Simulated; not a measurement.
This geometry of C$_{5}$H$_{9}$Cl (15 atoms, charge 0, multiplicity 1) is a first-order saddle point.

These are results of RKS B3LYP/STO-3G, not measurements.

```xyz
15
Properties=species:S:1:pos:R:3
C -1.926 0.390 1.270
C -1.362 0.290 0.060
C -0.387 -0.823 -0.325
Cl -1.213 -1.927 -1.601
C 0.959 -0.298 -0.929
C 1.782 0.535 0.116
H -2.616 1.205 1.519
H -1.721 -0.336 2.067
H -1.580 1.023 -0.730
H -0.192 -1.485 0.542
H 0.728 0.314 -1.816
H 1.543 -1.169 -1.271
H 2.766 0.076 0.291
H 1.941 1.562 -0.244
H 1.255 0.593 1.080
```

Which two structures does it join? (They come from a converged band through this point; their orientation in space is the band's.)

No bond is made or broken. The dihedral C3–C5–C6–H15 goes from -60 to 60°. The two ends are copies of one structure, up to a mirror image or an exchange of like atoms.

Initial state:

```xyz
15
Properties=species:S:1:pos:R:3
C -1.919 0.317 1.313
C -1.364 0.265 0.096
C -0.370 -0.816 -0.332
Cl -1.200 -1.915 -1.609
C 0.948 -0.247 -0.955
C 1.773 0.558 0.093
H -2.625 1.109 1.591
H -1.691 -0.427 2.087
H -1.607 1.016 -0.670
H -0.141 -1.489 0.518
H 0.689 0.399 -1.811
H 1.548 -1.091 -1.337
H 2.058 -0.084 0.940
H 2.690 0.947 -0.373
H 1.189 1.407 0.479
```

Final state:

```xyz
15
Properties=species:S:1:pos:R:3
C -1.949 0.432 1.238
C -1.356 0.314 0.044
C -0.386 -0.816 -0.307
Cl -1.214 -1.943 -1.561
C 0.968 -0.318 -0.914
C 1.789 0.504 0.123
H -2.637 1.257 1.460
H -1.774 -0.289 2.047
H -1.547 1.041 -0.759
H -0.204 -1.458 0.577
H 0.755 0.300 -1.804
H 1.549 -1.196 -1.243
H 2.733 0.842 -0.331
H 1.225 1.389 0.455
H 2.027 -0.110 1.005
```

How far does it lie above each of them?

0.114 eV above the first and 0.114 eV above the second. This is the barrier of this one path; another mechanism may lie lower. Limits of this set-up: minimal basis.

Run time: 2.1 min on 1 thread of Intel(R) Xeon(R) 6975P-C (Granite Rapids), with other jobs on the host, peak memory 0.13 GiB.
